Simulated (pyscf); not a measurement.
**Routes from H₂Se + H₃Si–Cl**

The steps listed each break two bonds and form two. Each was searched with GFN2-xTB (tblite) first. Structures and frequencies: ωB97X-D3(BJ)/def2-SVP in PySCF. Energies: ωB97M-D3(BJ)/def2-TZVP, kJ/mol, from the separated reactants, singlet surface; ΔG‡ with ideal gas, 1 atm, RRHO with modes under 100 cm⁻¹ raised to 100, one conformer, R ln 2 for chiral ones without a mode under 150 cm⁻¹.

```tsv
products	type	ΔE‡	ΔE	ΔG‡ 298 K	ΔG‡ 900 K	ν‡ (cm⁻¹)
H₃Si–SeH + HCl	four-centre exchange	160.4	+37.7	199.6	278.3	513i
Cl–SiH₂–SeH + H₂	concerted two-bond exchange	177.7	-39.5	219.2	302.2	985i
```

Row 1: On the product side the descent ends in a complex, 18.2 kJ/mol under the separated species and 132.6 kJ/mol under the saddle at ωB97X-D3(BJ)/def2-TZVP. 

Plain bond fissions and candidates not yet searched are not listed, and one of them may be faster. Each barrier is that of the saddle found; lower ones may exist. Elements up to Kr have no core potential and no relativistic terms here.
